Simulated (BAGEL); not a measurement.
# PBE0/6-311+G(d,p) (density fitting with qzvpp-jkfit) run of C2HNS (n.equiv.cchs)

What is the energy change on altering one bond length of C2HNS (n.equiv.cchs) at PBE0/6-311+G** (density fitting with qzvpp-jkfit)? 

The results are computed with BAGEL 1.2.2.

3 further runs of the same task are left out: 3 that didn't finish.

## Step 1: The system as given

The species is C2HNS (5 atoms), meant as a singlet with charge 0. As SMILES, `N#CC=S`. The shape is that of a GFN2-xTB optimisation.

Bond lengths: N1–C2 1.148 Å, C2–C3 1.402 Å, C3–S4 1.624 Å, C3–H5 1.087 Å. Angles: N1–C2–C3 178.8°, C2–C3–S4 122.3°, C2–C3–H5 116.6°, S4–C3–H5 121.2°.

## Step 2: A single-point energy at PBE0/6-311+G(d,p) (density fitting with qzvpp-jkfit)

Contents of dft.json:

```json
{ "bagel": [

{
  "title": "molecule",
  "basis": "6-311+gss.json",
  "df_basis": "qzvpp-jkfit",
  "angstrom": true,
  "geometry": [
    { "atom": "N", "xyz": [   -1.053360,   -0.094360,    1.733910 ] },
    { "atom": "C", "xyz": [   -0.444470,   -0.097610,    0.760450 ] },
    { "atom": "C", "xyz": [    0.295970,   -0.071730,   -0.429310 ] },
    { "atom": "S", "xyz": [    0.387780,    1.252240,   -1.365740 ] },
    { "atom": "H", "xyz": [    0.814090,   -0.988550,   -0.699310 ] }
  ]
},
{ "title": "ks", "xc_func": "pbe0" },
{ "title": "print", "file": "orbitals.molden", "orbitals": true }

]}
```

The basis set 6-311+G** is read from a file made from the Basis Set Exchange's data (not shown).

Launch:

```
BAGEL_NUM_THREADS=1 BAGEL dft.json > dft.out
```

What it wrote:

```text
* using 1 threads per process

  ===============================================================
  ===============================================================

  *** Geometry ***

  { "atom" : "N", "xyz" : [     -1.990562,     -0.178315,      3.276615 ] },
  { "atom" : "C", "xyz" : [     -0.839927,     -0.184456,      1.437042 ] },
  { "atom" : "C", "xyz" : [      0.559302,     -0.135550,     -0.811278 ] },
  { "atom" : "S", "xyz" : [      0.732798,      2.366391,     -2.580875 ] },
  { "atom" : "H", "xyz" : [      1.538407,     -1.868089,     -1.321504 ] },

  Number of auxiliary basis functions:      373

  Since a DF basis is specified, we compute 2- and 3-index integrals:
    o Being stored without compression. Storage requirement is 0.031 GB

  Number of basis functions:      102
  Number of electrons      :       36

    * METHOD: MOLECULE                             0.12

  *** Kohn-Sham DFT ***

    * Removing 7995 points whose weight is below 1.00e-10
    * Grid points: 66535

  === Nuclear Repulsion ===
   117.3646696682

       - DIIS with orbital gradients will be used.

  === KS iteration (pbe0 / 6-311+gss.json) ===
      0       -438.70768209          0.34518119           0.20
      1       -325.17308391          0.25301700           0.20
      2       -423.07172314          0.26173261           0.20
      3       -499.09360717          0.16743496           0.20
      4       -522.51145017          0.11436471           0.20
      5       -528.53901513          0.03814149           0.20
      6       -529.08646787          0.02532095           0.19
      7       -529.38531206          0.01346323           0.19
      8       -529.43498178          0.00517551           0.20
      9       -529.44006437          0.00289953           0.21
     10       -529.44389338          0.00029785           0.21
     11       -529.44392811          0.00006770           0.20
     12       -529.44392849          0.00006816           0.20
     13       -529.44392964          0.00003292           0.20
     14       -529.44392997          0.00000573           0.20
     15       -529.44392998          0.00000202           0.20
     16       -529.44392998          0.00000084           0.20
     17       -529.44392998          0.00000031           0.20
     18       -529.44392998          0.00000008           0.21
     19       -529.44392998          0.00000006           0.20
     20       -529.44392998          0.00000002           0.20
     21       -529.44392998          0.00000001           0.20
    * SCF iteration converged.

    * Permanent dipole moment:
           (   -0.593589,     0.385033,     0.715526) a.u.

    * METHOD: KS                                   4.64

    * METHOD: PRINT                                0.02

  ===============================================================
```

Wall time 5.1 s (1 thread of Arm Neoverse V2, shared host); peak memory 0.33 GiB.

## Step 3: The distorted shape at the same level

Contents of job.json:

```json
{ "bagel" : [

{
  "title" : "molecule",
  "basis" : "6-311+gss.json",
  "df_basis" : "qzvpp-jkfit",
  "angstrom" : "true",
  "geometry" : [
    { "atom" : "N", "xyz" : [   -1.131064,    0.043139,    1.774403 ] },
    { "atom" : "C", "xyz" : [   -0.522174,    0.039889,    0.800943 ] },
    { "atom" : "C", "xyz" : [    0.218266,    0.065769,   -0.388817 ] },
    { "atom" : "S", "xyz" : [    0.310076,    1.389739,   -1.325247 ] },
    { "atom" : "H", "xyz" : [    0.814090,   -0.988550,   -0.699310 ] }
  ]
},
{ "title" : "ks", "xc_func" : "pbe0" },
{ "title" : "print", "file" : "orbitals.molden", "orbitals" : "true" }

]}
```

The basis set 6-311+G** is read from a file made from the Basis Set Exchange's data (not shown).

Launch:

```
BAGEL_NUM_THREADS=1 BAGEL job.json > job.out
```

What it wrote:

```text
* using 1 threads per process

  ===============================================================
  ===============================================================

  *** Geometry ***

  { "atom" : "N", "xyz" : [     -2.137401,      0.081521,      3.353136 ] },
  { "atom" : "C", "xyz" : [     -0.986766,      0.075379,      1.513563 ] },
  { "atom" : "C", "xyz" : [      0.412463,      0.124285,     -0.734758 ] },
  { "atom" : "S", "xyz" : [      0.585959,      2.626226,     -2.504354 ] },
  { "atom" : "H", "xyz" : [      1.538407,     -1.868089,     -1.321504 ] },

  Number of auxiliary basis functions:      373

  Since a DF basis is specified, we compute 2- and 3-index integrals:
    o Being stored without compression. Storage requirement is 0.031 GB

  Number of basis functions:      102
  Number of electrons      :       36

    * METHOD: MOLECULE                             0.12

  *** Kohn-Sham DFT ***

    * Removing 7826 points whose weight is below 1.00e-10
    * Grid points: 66704

  === Nuclear Repulsion ===
   116.6641116891

       - DIIS with orbital gradients will be used.

  === KS iteration (pbe0 / 6-311+gss.json) ===
      0       -438.51377211          0.34277986           0.20
      1       -326.04873056          0.25399336           0.20
      2       -422.93759976          0.26122241           0.20
      3       -499.83747762          0.16438733           0.20
      4       -522.39529620          0.11477485           0.20
      5       -528.26025949          0.04169751           0.20
      6       -528.92859668          0.02971375           0.19
      7       -529.39134861          0.01047867           0.20
      8       -529.41780135          0.00614847           0.20
      9       -529.42770166          0.00346731           0.20
     10       -529.43180791          0.00118992           0.20
     11       -529.43206187          0.00074280           0.20
     12       -529.43224288          0.00008822           0.19
     13       -529.43224557          0.00001413           0.20
     14       -529.43224551          0.00001880           0.20
     15       -529.43224566          0.00000308           0.20
     16       -529.43224567          0.00000104           0.20
     17       -529.43224567          0.00000052           0.20
     18       -529.43224567          0.00000035           0.20
     19       -529.43224567          0.00000006           0.20
     20       -529.43224567          0.00000001           0.20
     21       -529.43224567          0.00000001           0.20
    * SCF iteration converged.

    * Permanent dipole moment:
           (   -0.592625,     0.368624,     0.723704) a.u.

    * METHOD: KS                                   4.56

    * METHOD: PRINT                                0.02

  ===============================================================
```

Run time: 5.1 s. Hardware: 1 thread of Arm Neoverse V2, shared host; peak memory 0.33 GiB.

## Step 4: What came out

At PBE0/6-311+G** (density fitting with qzvpp-jkfit):

| quantity | value |
| --- | --- |
| first shape: total energy | -529.44393 Eh |
| first shape: dipole moment | 2.56 D |
| first shape: HOMO energy | -7.71 eV |
| first shape: LUMO energy | -4.03 eV |
| first shape: HOMO–LUMO gap | 3.68 eV |
| distorted shape: total energy | -529.43225 Eh |
| distorted shape: dipole moment | 2.56 D |
| distorted shape: HOMO energy | -7.70 eV |
| distorted shape: LUMO energy | -4.02 eV |
| distorted shape: HOMO–LUMO gap | 3.68 eV |
| energy change with the C3–H5 bond stretched from 1.087 to 1.250 Å | 0.318 eV |

In words: With the C3–H5 bond stretched from 1.087 to 1.250 Å the energy rises by 0.32 eV (7.3 kcal/mol). The first shape isn't relaxed at this level, so the change isn't measured from a minimum.
